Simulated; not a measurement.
Job for the program: R-CCSD(T)/cc-pVDZ on C4H6 (SMILES C=CC=C), 2S+1 = 1, a spin state set in the input, which need not be the lowest, at the other state's geometry.

Input:
```yaml
crystal:
  periodic: [false, false, false]
  atoms:
    - {symbol: C, position_ang: [1.35753252, 1.18526925, 0.65188584]}
    - {symbol: C, position_ang: [0.47205796, 0.05182959, 0.48099576]}
    - {symbol: C, position_ang: [-0.47205796, -0.05182959, -0.48099576]}
    - {symbol: C, position_ang: [-1.35753252, -1.18526925, -0.65188584]}
    - {symbol: H, position_ang: [1.29829342, 2.03568923, -0.01328067]}
    - {symbol: H, position_ang: [2.09111519, 1.20369145, 1.44320246]}
    - {symbol: H, position_ang: [0.58383353, -0.76955646, 1.18327283]}
    - {symbol: H, position_ang: [-0.58383353, 0.76955646, -1.18327283]}
    - {symbol: H, position_ang: [-2.09111519, -1.20369145, -1.44320246]}
    - {symbol: H, position_ang: [-1.29829342, -2.03568923, 0.01328067]}
basis:
  gaussian:
    orbitals: cc-pVDZ
magnetization: {spin_polarized: false}
correlation: {method: ccsd_t, electrons: outside_noble_gas}
scf: {omitted_lower_state_checks: [cluster_reference]}
```

The head of its log:

```
WARN dft: RAYON_NUM_THREADS=2 ignored (pool sized by the plan → 2); use --threads N
Functional definition: HF
these checks for a lower state are left out or cut short: cluster_reference
integrals: 0.08 GiB planned
784 factors; integrals over basis functions are off by at most 1.2e-3 eV
mean field: 0.15 GiB planned
mean field evaluation 1: about -4212.8386 eV, gradient 2.5e1 eV
mean field evaluation 2: about -4212.8404 eV, gradient 2.5e1 eV
mean field evaluation 4: about -4214.9321 eV, gradient 3.0e0 eV
mean field evaluation 8: about -4214.9626 eV, gradient 3.7e-2 eV
mean field -4214.96262805 eV, -154.8970195767 hartree, gradient 1.5e-6 eV, S^2 0.000000; 0 other end points of the search recorded, 0 dependent functions left out; unrestricted orbitals would lower it
4 core orbitals not correlated
reference -4214.96262805 eV, -154.8970195767 hartree; 11, 11 occupied and 71, 71 virtual orbitals, 784 factors
```

### Question
Give the final energy of this run.

### Answer
-155.5158 hartree (reference determinant -154.8970, T1 diagnostic 0.013).
